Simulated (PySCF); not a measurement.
Order these species by their calculated properties.

Species are written as SMILES; each is one conformer at its optimised geometry, gas phase (atoms past krypton carry core potentials, spin–orbit coupling is left out). Electronic properties by PySCF.

Dipoles, sizes and rotational constants follow the conformer. The torsions of the flexible species, by atom-mapped SMILES:
- `[CH3:1][CH:2]([CH3:3])[SiH2:4][SiH:5]([NH2:6])[NH2:7]`: C1–C2–Si4–Si5 -50°, C2–Si4–Si5–N6 -162°, H–N6–Si5–Si4 -95°, H–N6–Si5–Si4 52°, H–N7–Si5–Si4 27°, H–N7–Si5–Si4 178°
- `[CH2:1]=[CH:2][CH2:3][C:4]([F:5])([F:6])[F:7]`: C1–C2–C3–C4 128°, C2–C3–C4–F5 179°
- `[CH3:1][C:2]#[N+:3][GaH2-:4][O:5][CH:6]([CH3:7])[CH3:8]`: N3–Ga4–O5–C6 93°, Ga4–O5–C6–C7 66°
- `[O:1]=[C:2]([Cl:3])[c:4]1[cH:5][cH:6][cH:7][s:8]1`: O1–C2–C4–C5 179°
- `[F:1][C:2]([F:3])([F:4])[CH:5]1[CH2:6][CH2:7]1`: F1–C2–C5–C6 -35°

Question: Rank by electronic spatial extent ⟨r²⟩ about the centre of nuclear charge, lowest first (CAM-B3LYP/def2-SVPD at PBE0-D3(BJ)/def2-SVP geometries).
A. `C=CCC(F)(F)F` (C4H5F3)
B. `O=C(Cl)c1cccs1` (C5H3ClOS)
C. `CC(C)[SiH2][SiH](N)N` (C3H14N2Si2)
D. `[CH3][GeH2][F]` (CH5FGe)
E. `CC#[N+][GaH2-][O]C(C)C` (C5H12GaNO)
F. `C#Cc1cc[c]([GaH2])o1` (C6H5GaO)
G. `FBF` (BF2H)
H. `[GeH3][CH2]F` (CH5FGe)

Answer: G (135 bohr²), D (311 bohr²), H (371 bohr²), A (779 bohr²), B (1338 bohr²), C (1631 bohr²), F (1756 bohr²), E (1847 bohr²).

Question: Rank by vertical ionisation energy, lowest first (ΔSCF CAM-B3LYP/def2-SVPD at PBE0-D3(BJ)/def2-SVP geometries).
A. `[CH3][GeH2][F]` (CH5FGe)
B. `[CH2]=[Nb]([CH3])([CH3])[CH3]` (C4H11Nb)
C. `F[CH2][GeH3]` (CH5FGe)
D. `C=CCC(F)(F)F` (C4H5F3)
E. `FBF` (BF2H)

Answer: B (8.00 eV), D (10.45 eV), C (11.03 eV), A (11.59 eV), E (14.30 eV).

Q: Give the two extremes of that set in kJ/mol.

A: `[CH2]=[Nb]([CH3])([CH3])[CH3]`: 772 kJ/mol; `FBF` (difluoroborane): 1380 kJ/mol.

Question: Rank by static isotropic polarisability, lowest first (CAM-B3LYP/def2-SVPD at PBE0-D3(BJ)/def2-SVP geometries).
A. `[CH2]=[Nb]([CH3])([CH3])[CH3]`
B. `C#Cc1cc[c]([GaH2])o1`
C. `[CH2](F)[GeH3]`
D. `CC([SiH2][SiH](N)N)C`
E. `O=C(Cl)c1cccs1`
F. `C=CCC(F)(F)F`
G. `[CH3][GeH2][F]`

Answer: G (43.6 au), C (46.8 au), F (52.3 au), E (93.8 au), A (100.3 au), B (105.7 au), D (111.2 au).

Q: Give the two extremes of that set as polarisability volumes in Å³.

A: `[CH3][GeH2][F]`: 6.47 Å³; `CC(C)[SiH2][SiH](N)N`: 16.47 Å³.

Question: Rank by dipole moment, lowest first (CAM-B3LYP/def2-SVPD at PBE0-D3(BJ)/def2-SVP geometries).
A. `O=C(Cl)C1=CC=CS1`
B. `CC(C)[SiH2][SiH](N)N`
C. `C=CCC(F)(F)F`
D. `[CH3][GeH2][F]`
E. `C#Cc1cc[c]([GaH2])o1`
F. `F[CH2][GeH3]`
G. `CC#[N+][GaH2-][O]C(C)C`

Answer: B (0.73 D), E (1.03 D), F (1.67 D), C (2.34 D), D (2.63 D), A (4.28 D), G (7.40 D).

Q: Give the two extremes of that set in atomic units.

A: `CC(C)[SiH2][SiH](N)N`: 0.29 au; `CC#[N+][GaH2-][O]C(C)C`: 2.91 au.

Question: Rank by HOMO energy, lowest first (CAM-B3LYP/def2-SVPD at PBE0-D3(BJ)/def2-SVP geometries).
A. `C1(C(F)(F)F)CC1`
B. `c1(cc[c]([GaH2])o1)C#C`
C. `C=CCC(F)(F)F`
D. `C[CH2][Sn]([SiH3])([SiH3])[SiH3]`

Answer: A (-10.71 eV), C (-9.43 eV), D (-8.58 eV), B (-7.54 eV).

Question: Rank by lowest singlet excitation, highest first (TDDFT CAM-B3LYP/def2-SVPD at PBE0-D3(BJ)/def2-SVP geometries).
A. `O=C(Cl)c1sccc1` (C5H3ClOS)
B. `CC(C)[SiH2][SiH](N)N` (C3H14N2Si2)
C. `FBF` (BF2H)
D. `FC(F)(F)C1CC1` (C4H5F3)
E. `CC#[N+][GaH2-][O]C(C)C` (C5H12GaNO)
F. `C#CC1=CC=[C]([GaH2])O1` (C6H5GaO)

Answer: D (8.77 eV), C (8.64 eV), E (6.12 eV), B (5.94 eV), A (4.75 eV), F (3.82 eV).

Q: By how much do the two ends of that ranking differ?

A: By 4.95 eV, between `FC(F)(F)C1CC1` and `C#Cc1cc[c]([GaH2])o1`.

Run times: 11 timed runs behind this (TDDFT CAM-B3LYP/def2-SVPD; inputs of 4 to 21 atoms) needed 4.6 s to 23 min of wall time each (median 76 s), on one thread of various AMD EPYC, Arm Neoverse and Intel Xeon processors (where recorded). Some hosts were shared, so the times are rough.
